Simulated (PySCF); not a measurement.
# A complex of chloride and formic acid

A gas-phase complex of chloride and formic acid; charge -1, singlet. The structure comes from a short search (a few tight-binding starts) and was relaxed by PBE0-D3(BJ)/def2-SVPD; another way of binding may lie lower. No frequency run checks that it is a minimum.

```
part         name  SMILES  atoms  charge  multiplicity
   1     chloride   [Cl-]      1      -1             1
   2  formic acid    O=CO    2–6       0             1
```

| atom | part | x (Å) | y (Å) | z (Å) |
| --- | --- | --- | --- | --- |
| Cl1 | 1 | 0.302 | 0.145 | 0.242 |
| O2 | 2 | 1.390 | 2.459 | -1.090 |
| C3 | 2 | 0.913 | 2.959 | -2.190 |
| O4 | 2 | -0.031 | 2.585 | -2.849 |
| H5 | 2 | 0.904 | 1.617 | -0.707 |
| H6 | 2 | 1.515 | 3.849 | -2.498 |

| contact | kind (by geometry) | distance (Å) | angle (°) |
| --- | --- | --- | --- |
| H5···Cl1 | hydrogen bond | 1.851 | 168 |

Interaction energies are complex less parts, with the parts frozen as they stand in it; counterpoise-corrected, in kcal/mol (PySCF). The CCSD(T) estimate is Hartree-Fock/aug-cc-pVTZ, plus the MP2 correlation part extrapolated as X⁻³ from aug-cc-pVDZ and aug-cc-pVTZ, plus CCSD(T) less MP2 in aug-cc-pVDZ; noble-gas cores are frozen. It isn't the exact limit.

(1) Give the interaction energy at each level run.

(2) What holds them together? Decompose the MP2/aug-cc-pVTZ energy: frozen parts, their antisymmetrised product, then relaxation.

Results:

(1) 
```csv
level,interaction,superposition error removed
Hartree-Fock/aug-cc-pVTZ,-21.85,-
MP2/aug-cc-pVTZ,-27.00,-1.25
"CCSD(T), estimated basis limit",-26.67,-
```

(2) electrostatic -31.5, Pauli repulsion +31.0, orbital relaxation -21.4, correlation -6.3 kcal/mol, which sum to the value before the counterpoise correction, the first three by Hartree-Fock. Of the attraction, 53 % is electrostatic, 36 % is orbital relaxation, 11 % is correlation.

Timing: the PySCF run behind this (6 atoms in its input) took 3.1 min of wall time on one thread of Arm Neoverse V1, with a peak memory of 1.1 GiB. The host was shared with other jobs.
